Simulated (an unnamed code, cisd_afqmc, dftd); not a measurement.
System: F2, charge 0, singlet. F2 (molecular fluorine, SMILES FF).
B3LYP-D3(BJ)/def2-TZVP minimum from the unnamed code:
```xyz
2

F      0.0000     0.0000    -0.6982
F      0.0000     0.0000     0.6982
```
Charge 0, spin multiplicity 1.

Quantity: enthalpy of formation at 298 K (by atomisation, with harmonic B3LYP-D3(BJ) thermal terms and the atoms' measured values of the G2/97 table; no spin-orbit terms), in kcal/mol. Open shells are spin-unrestricted; no spin-orbit coupling. Correlated methods leave the cores frozen. Rows without X2C or -DK are non-relativistic. The Monte Carlo rows (phaseless AFQMC, CISD trial, step 0.005/hartree) carry one-sigma bars that omit the constraint's bias. Outlying blocks are dropped, and bars are widened where a walk drifts. Over all cases where full CI ran beside it in this data, AFQMC minus full CI had a median of +0.1 mEh and passed +0.4 mEh in a tenth of the cases. CBS(X,Y): correlation extrapolated as X^-3, Hartree-Fock from the larger set (Q,5: extrapolated as (X+1)exp(-9√X)). A bracket is a step between two methods taken in the basis named. The functionals are non-relativistic, so their misses hold any scalar relativity. 'core' is core correlation in cc-pwCVTZ, 'X2C' scalar relativity in cc-pVTZ-DK, both at CCSD(T). The restricted determinant of F2 (FF, singlet) is unstable towards broken spin symmetry in at least one set run.

Measured: 0.0 kcal/mol, 0.0 kJ/mol (Active Thermochemical Tables 1.112 (ions: stationary electron), as tabulated in the package chemicals); atomic spin-orbit terms, which the calculations lack, would raise the computed values.

```
level                                                                                                          program  enthalpy of formation at 298 K (kcal/mol)  error against that value
------------------------------------------------------------------------------------------------------  --------------  -----------------------------------------  ------------------------
PBE-D3(BJ)/def2-TZVPD                                                                                  unnamed + dftd3                                      -14.1                     -14.1
r2SCANh/def2-TZVPD                                                                                             unnamed                                        5.6                       5.6
MP2/CBS(cc-pVTZ,cc-pVQZ)                                                                                       unnamed                                       -5.7                      -5.7
CCSD/cc-pVQZ                                                                                                   unnamed                                        8.9                       8.9
CCSDT(Q)/cc-pVQZ                                                                                               unnamed                                        1.2                       1.2
AFQMC/CISD/cc-pVQZ                                                                                          cisd_afqmc                                  1.5 ± 0.3                       1.5
CCSD(T)/CBS(cc-pVQZ,cc-pV5Z) + [CCSDTQ - CCSD(T)]/cc-pVDZ + core + X2C                                         unnamed                                       -0.8                      -0.8
CCSD(T)/CBS(cc-pVQZ,cc-pV5Z) + [CCSDT(Q) - CCSD(T)]/cc-pVQZ + [CCSDTQ - CCSDT(Q)]/cc-pVDZ + core + X2C         unnamed                                       -0.5                      -0.5
```
